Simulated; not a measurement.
in.yaml

```yaml
crystal:
  periodic: [false, false, false]
  atoms:
    - {symbol: N, position_ang: [0.000000, 0.000000, 0.081567]}
    - {symbol: Mg, position_ang: [0.000000, 0.000000, -1.800133]}
    - {symbol: H, position_ang: [0.000000, 0.000000, 1.718567]}
basis:
  gaussian: {orbitals: 6-31G}
magnetization: {spin_polarized: true, initial_magnetization: 2}
correlation: {method: ccsdt_q, electrons: outside_noble_gas}
```

```sh
$ dft run in.yaml --threads 1 --pin off --events-out ev --progress --plain --max-ram 2393MiB
```

Log:

```
505 factors; integrals over basis functions are off by at most 1.5e-7 eV
mean field evaluation 1: about -6920.9158 eV, gradient 1.6e1 eV
mean field evaluation 2: about -6920.9642 eV, gradient 1.6e1 eV
mean field evaluation 4: about -6923.1831 eV, gradient 2.1e0 eV
mean field evaluation 8: about -6923.3549 eV, gradient 5.4e-1 eV
mean field evaluation 16: about -6923.8145 eV, gradient 1.9e-6 eV
mean field evaluation 32: about -6923.3333 eV, gradient 2.7e-2 eV
mean field evaluation 64: about -6918.6475 eV, gradient 8.1e-2 eV
mean field evaluation 96: about -6923.5246 eV, gradient 4.4e0 eV
mean field evaluation 128: about -6921.8791 eV, gradient 5.6e-1 eV
mean field evaluation 160: about -6923.1399 eV, gradient 2.2e0 eV
...
mean field -6923.81452236 eV, -254.4454905666 hartree, gradient 2.6e-6 eV, S^2 2.485024; 25 other end points of the search recorded, 0 dependent functions left out
determinant -6923.81452236 eV, -254.4454905666 hartree, with singles and doubles -6926.94750808 eV, -254.5606256684 hartree
determinant -6923.38488536 eV, -254.4297016981 hartree, with singles and doubles -6926.97827761 eV, -254.5617564277 hartree
determinant -6923.31912110 eV, -254.4272849061 hartree, with singles and doubles -6925.87302776 eV, -254.5211392450 hartree
determinant -6923.25889711 eV, -254.4250717155 hartree, with singles and doubles -6926.00090892 eV, -254.5258387909 hartree
determinant -6922.74487460 eV, -254.4061817366 hartree, with singles and doubles -6926.09977464 eV, -254.5294720391 hartree
determinant -6922.02645959 eV, -254.3797804720 hartree, with singles and doubles -6924.41987222 eV, -254.4677367636 hartree
determinant -6921.88633703 eV, -254.3746310627 hartree, with singles and doubles -6924.09111851 eV, -254.4556552879 hartree
determinant -6921.18004052 eV, -254.3486751448 hartree, with singles and doubles -6924.07782826 eV, -254.4551668799 hartree
determinant -6921.14126492 eV, -254.3472501677 hartree, with singles and doubles -6927.01243409 eV, -254.5630116552 hartree
determinant -6920.69396835 eV, -254.3308123219 hartree, with singles and doubles -6922.90204084 eV, -254.4119574893 hartree
determinant -6920.41250026 eV, -254.3204685604 hartree, with singles and doubles -6922.45870880 eV, -254.3956653372 hartree
determinant -6920.36569260 eV, -254.3187484106 hartree, with singles and doubles -6923.04980724 eV, -254.4173878042 hartree
determinant -6918.64774835 eV, -254.2556151241 hartree, with singles and doubles -6922.10578407 eV, -254.3826955928 hartree
determinant -6923.81452236 eV, -254.4454905666 hartree, with singles and doubles -6926.99775618 eV, -254.5624722519 hartree
determinant -6923.38488536 eV, -254.4297016981 hartree, with singles and doubles -6927.00372900 eV, -254.5626917490 hartree
determinant -6921.14126492 eV, -254.3472501677 hartree, with singles and doubles -6926.96687565 eV, -254.5613374134 hartree
6 core orbitals not correlated: weight in the atoms' cores, before any rotation towards them, 1.000 or more for the frozen orbitals, at most 0.000 for the correlated occupied ones
reference -6923.38488536 eV, -254.4297016981 hartree; 5, 3 occupied and 13, 15 virtual orbitals, 505 factors
second order -2.51151121 eV of doubles, -0.00000000 eV of singles
...
cycle  18  -3.77018286 eV  change    4.9e-5 eV  update   1.9e-5
cycle  19  -3.77015214 eV  change    3.1e-5 eV  update   1.2e-5
cycle  20  -3.77015092 eV  change    1.2e-6 eV  update   7.6e-6
cycle  21  -3.77016013 eV  change   -9.2e-6 eV  update   4.8e-6
cycle  22  -3.77016825 eV  change   -8.1e-6 eV  update   3.1e-6
cycle  23  -3.77017174 eV  change   -3.5e-6 eV  update   2.0e-6
cycle  24  -3.77017233 eV  change   -6.0e-7 eV  update   1.2e-6
cycle  25  -3.77017269 eV  change   -3.5e-7 eV  update   8.7e-7
cycle  26  -3.77017385 eV  change   -1.2e-6 eV  update   6.4e-7
cycle  27  -3.77017405 eV  change   -2.0e-7 eV  update   4.1e-7
perturbative correction -0.02016589 eV, -0.0007410830 hartree
Total energy: -6927.17522530 eV, -254.5689941218 hartree
```

The determinant lies 0.43 eV above the lowest one of its kind in the log. Its ⟨S²⟩ is 2.28 against 2.00 for a pure state. The T1 diagnostic is 0.093.

Ran on 1 thread of Arm Neoverse V1, shared host: 5.5 s wall, 0.15 GiB peak host memory.
